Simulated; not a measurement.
Reaction (formal exchange of groups at a C–C bond): `CCCCSC` + CH₄ → `CCCSC` + `CC`

Computed with an electronic-structure code on PBE0-D4/def2-TZVP structures; ΔE is electronic, products minus reactants. CCSD(T)/CBS adds triple-zeta CCSD(T) − MP2 to the extrapolated MP2 energy (def2 sets, frozen cores). This one scheme is used for every species. Functionals use def2-TZVPP. B3LYP here is the variant with VWN-RPA as its local correlation; programs differ in this. HSE06 is defined as in plane-wave codes. Each species was taken in one conformer, which may not be the lowest.

```json
{"level": "r2SCAN-D4", "ΔE (kcal/mol)": "2.1", "difference from CCSD(T)/CBS": "-0.1"}
{"level": "HSE06-D4", "ΔE (kcal/mol)": "1.8", "difference from CCSD(T)/CBS": "-0.4"}
{"level": "ωB97X-V", "ΔE (kcal/mol)": "1.9", "difference from CCSD(T)/CBS": "-0.3"}
{"level": "B2PLYP", "ΔE (kcal/mol)": "1.6", "difference from CCSD(T)/CBS": "-0.6"}
{"level": "PBE-QIDH", "ΔE (kcal/mol)": "1.8", "difference from CCSD(T)/CBS": "-0.4"}
{"level": "PBE0", "ΔE (kcal/mol)": "1.3", "difference from CCSD(T)/CBS": "-0.9"}
{"level": "B3LYP", "ΔE (kcal/mol)": "1.0", "difference from CCSD(T)/CBS": "-1.2"}
{"level": "r2SCANh", "ΔE (kcal/mol)": "1.8", "difference from CCSD(T)/CBS": "-0.4"}
{"level": "r2SCAN0", "ΔE (kcal/mol)": "1.7", "difference from CCSD(T)/CBS": "-0.5"}
{"level": "BHLYP", "ΔE (kcal/mol)": "1.1", "difference from CCSD(T)/CBS": "-1.1"}
{"level": "LC-ωPBE", "ΔE (kcal/mol)": "1.4", "difference from CCSD(T)/CBS": "-0.8"}
{"level": "RPA@PBE/def2-TZVPP", "ΔE (kcal/mol)": "2.0", "difference from CCSD(T)/CBS": "-0.2"}
{"level": "HF/def2-TZVPP", "ΔE (kcal/mol)": "0.7", "difference from CCSD(T)/CBS": "-1.5"}
{"level": "CCSD/def2-TZVPP", "ΔE (kcal/mol)": "1.9", "difference from CCSD(T)/CBS": "-0.3"}
{"level": "SCS-MP2/def2-QZVPP", "ΔE (kcal/mol)": "2.0", "difference from CCSD(T)/CBS": "-0.2"}
{"level": "HF/CBS(def2)", "ΔE (kcal/mol)": "0.7", "difference from CCSD(T)/CBS": "-1.5"}
{"level": "CCSD(T)/CBS", "ΔE (kcal/mol)": "2.2", "difference from CCSD(T)/CBS": "0"}
```

Largest T1 diagnostic among the species: 0.009.

Leaving LDA and LC-ωPBE aside and taking each functional with its dispersion term where it has one, the values, not all of them listed here, spread over 0.6 kcal/mol, from B2PLYP to B97M-V. LDA lies +1.0 kcal/mol from PBE without D4. The D4 term adds +0.9 kcal/mol with B3LYP and +0.6 kcal/mol with PBE0; it sums over pairs of atoms, weighted by their polarisabilities, and B3LYP, whose exchange is more repulsive, gets the larger term.

CCSD(T)/CBS has its own doubt, a few kJ/mol and more with outer-core shells, so smaller differences from it don't rank the levels.

Wall times of runs on species here (5 to 18 atoms): PBE0-D4/def2-TZVPP single point (4 runs), 0.25 to 4.3 s each on 2 to 4 threads, plus one NVIDIA H100 GPU for one of the runs; B97M-V/def2-TZVPP single point (4 runs), 1 to 8.5 s each on 2 to 4 threads, plus one NVIDIA H100 GPU for one of the runs; LC-wPBE/def2-TZVPP single point (2 runs), 2.7 to 4.1 s each on 2 to 4 threads, plus one NVIDIA H100 GPU for one of the runs; CCSD(T)/def2-TZVPP single point (4 runs), 0.55 s to 4.8 min each on 2 to 4 threads, plus one NVIDIA H100 GPU for one of the runs; PBE0-D4/def2-TZVP vibrational analysis (3 runs), 1.7 s to 4.7 min each on 2 to 4 threads; CCSD(T)/def2-QZVPP single point (2 runs), 4.8 s to 4.8 min each on 2 threads. They ran on AMD EPYC 7R13 or Intel Xeon (where recorded). Some hosts and some GPUs were shared with other jobs. The program was a development build.
